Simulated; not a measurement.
Candidate structures of SiO₂, relaxed level by level: SiO2 (P4₁2₁2, No. 92); SiO2 (model structure, started from the 3R-MoS2 type, R3m, No. 160, 3 atoms in the cell); quartz-high SiO2 (high-temperature phase); stishovite (SiO2); α-quartz (SiO2). Levels: PBEsol (PAW), r²SCAN (PAW).

Which structure has the lowest energy at each level, and how far above it lie the others?

Lowest: PBEsol, SiO2 (P4₁2₁2, No. 92) (within 10 meV/atom of α-quartz (SiO2) and quartz-high SiO2, too close to call); r²SCAN, α-quartz (SiO2) (within 10 meV/atom of SiO2 (P4₁2₁2, No. 92), too close to call). Energies above the lowest of these candidates, meV/atom:

| structure | PBEsol | r²SCAN |
|---|---|---|
| α-quartz (SiO2) | 1 | 0 |
| SiO2 (P4₁2₁2, No. 92) | 0 | 7 |
| quartz-high SiO2 (high-temperature phase) | 8 | 10 |
| stishovite (SiO2) | 68 | 143 |
| SiO2 (model structure, started from the 3R-MoS2 type, R3m, No. 160, 3 atoms in the cell) | 989 | 1177 |

Started from a measured cell: quartz-high SiO2 (high-temperature phase); SiO2 (P4₁2₁2, No. 92), which is α-cristobalite. Started from the prototype of the known phase: stishovite (rutile type); α-quartz (quartz type).

Static-lattice energies, without zero-point or thermal motion. Differences of a few meV/atom hang on the functional: α-quartz and α-cristobalite swap places between the two levels. Other structures than these can lie lower.

Note: symmetry holds quartz-high SiO2 in the static calculation, where it need not be a minimum.

A model structure was made by putting elements into a prototype or built by hand; it is no filed structure, need not be a known phase, and can be a saddle point held by its symmetry.
